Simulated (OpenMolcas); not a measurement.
# HNO (nitroxyl): a chain of runs, part 2 of 2

OpenMolcas 26.06. Earlier steps stand in the parts before.

### Step 5. The energy at SC-NEVPT2(4,4)/STO-3G (run 4)

File input.xyz:

```xyz
3

N     -1.059368     0.206608    -0.550498
O      0.768580     0.418030     0.466150
H     -1.276068    -0.805852    -0.787098
```

File step4.input:

```
&GATEWAY
  BasLib=$CurrDir
  Coord=input.xyz
  Basis=STO-3G
  Group=NoSym

&SEWARD

&RASSCF
  FileOrb=$CurrDir/step2.RasOrb
  Spin=1
  Nactel=4 0 0
  Inactive=6
  Ras2=4
  OrbListing=Nothing

&CASPT2
  SC-NEVPT2
  Frozen=2
```

The basis set STO-3G is read from a file made from the Basis Set Exchange's data (not shown).

Launch:

```
$ export MOLCAS_MEM=1860
$ pymolcas step4.input > step4.log
```

The program printed (excerpt; [...] marks lines left out):

```text
--- Start Module: gateway ---
[...]
--- Stop Module: gateway /rc=_RC_ALL_IS_WELL_ ---
[...]
      Basis functions           11
[...]
--- Start Module: rasscf ---
[...]
      Number of active orbitals                  4
[...]
      Spin quantum number                      0.0
[...]
      Active orbitals                            4
[...]
      Number of CSFs                            20
[...]
      Number of root(s) required                 1
[...]
      Convergence after  4 iterations
[...]
      printout of CI-coefficients larger than  0.05 for root  1
      energy=    -128.071468
      conf/sym  1111     Coeff  Weight
             1  2200  -0.60627 0.36756
             6  2020   0.50945 0.25954
            10  udud   0.36103 0.13034
            14  0202   0.33588 0.11282
            15  uudd  -0.17419 0.03034
            20  0022  -0.31500 0.09923
      Natural orbitals and occupation numbers for root  1
      sym 1:   1.415051   1.121621   0.878387   0.584941
      ************************************************************************************************************************
      *                                                    Final results                                                     *
[...]
::    RASSCF root number  1 Total energy:   -128.07146824
[...]
      Total electronic charge=   16.000000
      Total            charge=   -0.000000
[...]
      Dipole Moment (debye):
      Origin of the operator (angstrom)=   -0.1234    0.2828   -0.0337
                   X= -2.0600E-01               Y= -1.2979E+00               Z= -2.6435E-01           Total=  1.3405E+00
      Quadrupole Moment (debye*angstrom):
[...]
--- Stop Module: rasscf /rc=_RC_ALL_IS_WELL_ ---
--- Start Module: caspt2 ---
[...]
 ###    WARNING: User changed nr of frozen orbitals.                         ###
 ###############################################################################
[...]
      E2 (Variational):          -0.0197859198
[...]
      E2 (Variational):          -0.0197319113
      Total energy:            -128.0912001486
[...]
      Reference weight:           0.99100
[...]
::    SC-NEVPT2 Root  1     Total energy:   -128.09120015
[...]
--- Stop Module: caspt2 /rc=_RC_ALL_IS_WELL_ ---
[...]
```

Run time: 1.7 s. Hardware: 1 thread of Arm Neoverse V1, shared host; peak memory 0.37 GiB.

### Step 6. A single-point energy at MRCI(4,4)/STO-3G (run 5)

input.xyz is that of step 5.

File step5.input:

```
&GATEWAY
BasLib=$CurrDir
Coord=input.xyz
Basis=STO-3G
Group=NoSym
&SEWARD
&RASSCF
FileOrb=$CurrDir/step2.RasOrb
Spin=1
Nactel=4 0 0
Inactive=6
Ras2=4
OrbListing=Nothing
&MOTRA
LumOrb
Frozen=2
&GUGA
Electrons=12
Spin=1
Inactive=4
Active=4
CIAll=1
&MRCI
SDCI
```

The basis set STO-3G is read from a file made from the Basis Set Exchange's data (not shown).

Launch:

```
$ export MOLCAS_MEM=1860
$ pymolcas step5.input > step5.log
```

The program printed (excerpt; [...] marks lines left out):

```text
--- Start Module: gateway ---
[...]
--- Stop Module: gateway /rc=_RC_ALL_IS_WELL_ ---
[...]
      Basis functions           11
[...]
      Number of active orbitals                  4
[...]
      Spin quantum number                      0.0
[...]
      Active orbitals                            4
[...]
      Number of CSFs                            20
[...]
      Number of root(s) required                 1
[...]
      Convergence after  4 iterations
[...]
      printout of CI-coefficients larger than  0.05 for root  1
      energy=    -128.071468
      conf/sym  1111     Coeff  Weight
             1  2200  -0.60627 0.36756
             6  2020   0.50945 0.25954
            10  udud   0.36103 0.13034
            14  0202   0.33588 0.11282
            15  uudd  -0.17419 0.03034
            20  0022  -0.31500 0.09923
      Natural orbitals and occupation numbers for root  1
      sym 1:   1.415051   1.121621   0.878387   0.584941
      ************************************************************************************************************************
      *                                                    Final results                                                     *
[...]
::    RASSCF root number  1 Total energy:   -128.07146824
[...]
      Dipole Moment (debye):
      Origin of the operator (angstrom)=   -0.1234    0.2828   -0.0337
                   X= -2.0600E-01               Y= -1.2979E+00               Z= -2.6435E-01           Total=  1.3405E+00
      Quadrupole Moment (debye*angstrom):
[...]
      *** WARNING: Default frozen orbitals is overwritten by user input.
      *** Default values:   2
[...]
--- Start Module: guga ---
[...]
--- Stop Module: guga /rc=_RC_ALL_IS_WELL_ ---
--- Start Module: mrci ---
[...]
       (But an ACPF correction will be computed)
       USE THE DEFAULT ACPF G-VALUE GFAC=  0.16666666666666666
[...]
                      CI ENERGY:  -128.10162814
[...]
                ACPF CORRECTION:    -0.00055546
[...]
      Total electronic charge=   16.000000
      Total            charge=    0.000000
[...]
     ACPF CORRECTION:     -0.00055546
[...]
  CI State   1     Total energy:   -128.10162814     QDav:     -0.00066902     QACPF:     -0.00055546
[...]
--- Stop Module: mrci /rc=_RC_ALL_IS_WELL_ ---
[...]
```

Run time: 2.1 s. Hardware: 1 thread of Arm Neoverse V1, shared host; peak memory 0.37 GiB.

### Step 7. What came out

The summary covers parts 1 to 2.

| quantity | value |
| --- | --- |
| run 1, UHF/STO-3G: total energy | -128.06513 Eh |
| run 1, UHF/STO-3G: dipole moment | 1.33 D |
| run 1, UHF/STO-3G: HOMO energy | -9.56 eV |
| run 1, UHF/STO-3G: LUMO energy | 9.13 eV |
| run 1, UHF/STO-3G: HOMO–LUMO gap | 18.68 eV |
| run 1, UHF/STO-3G: ⟨S²⟩ | 1.939 |
| run 2, CASSCF(4,4)/STO-3G: total energy | -128.07147 Eh |
| run 2, CASSCF(4,4)/STO-3G: dipole moment (CASSCF density) | 1.34 D |
| run 4, SC-NEVPT2(4,4)/STO-3G: total energy | -128.09120 Eh |
| run 4, SC-NEVPT2(4,4)/STO-3G: dipole moment (CASSCF density) | 1.34 D |
| run 5, MRCI(4,4)/STO-3G: total energy | -128.10163 Eh |
| run 5, MRCI(4,4)/STO-3G: dipole moment (CASSCF density) | 1.34 D |
| run 3, CASPT2(4,4)/STO-3G | no result (crashed) |

⟨S²⟩ (run 1, UHF/STO-3G) is 1.94 where a pure singlet has 0.00: the reference is spin-contaminated. Mulliken charges (run 2, CASSCF(4,4)/STO-3G) run from -0.11 on N1 to +0.11 on H3; they depend strongly on the basis. Mulliken charges (run 5, MRCI(4,4)/STO-3G) of the CASSCF density run from -0.11 on N1 to +0.11 on H3; they depend strongly on the basis. 1 of the 5 runs did not end normally.
